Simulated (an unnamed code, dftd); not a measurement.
Reaction: CH2O (SMILES C=O) → CHO (SMILES [CH]=O, doublet) + H (doublet) (the C-H bond breaks)
Each species at its own B3LYP-D3(BJ)/def2-TZVP minimum (unnamed code).

Wanted: bond dissociation energy (enthalpy at 298 K, B3LYP-D3(BJ) rigid-rotor harmonic-oscillator terms), in kcal/mol. UHF or UKS for unpaired electrons; spin-orbit terms are left out. CBS(X,Y): correlation extrapolated as X^-3, Hartree-Fock from the larger set (Q,5: extrapolated as (X+1)exp(-9√X)). A bracket is a step between two methods taken in the basis named. Functionals run without relativity, which enters their misses. Double hybrids freeze cores in their MP2 part. 'core' is core correlation in cc-pwCVTZ, 'X2C' scalar relativity in cc-pVTZ-DK, both at CCSD(T). Where a partner has so few electrons that a lower coupled-cluster level is exact, that level stands in.

Compared with CCSD(T)/CBS(cc-pVQZ,cc-pV5Z) + [CCSDT(Q) - CCSD(T)]/cc-pVTZ + [CCSDTQ - CCSDT(Q)]/cc-pVDZ + core + X2C (unnamed code).

Problem. Rank these levels by how close they come to it, closest first: B3LYP-D3(BJ)/def2-TZVPD (unnamed code + dftd3); B2GP-PLYP-D3(BJ)/def2-TZVPD (unnamed code + dftd3); B2PLYP/def2-TZVPD (unnamed code).

Solution. B3LYP-D3(BJ)/def2-TZVPD (86.3 kcal/mol, difference -1.9), B2GP-PLYP-D3(BJ)/def2-TZVPD (85.3 kcal/mol, difference -2.9), B2PLYP/def2-TZVPD (85.0 kcal/mol, difference -3.2)
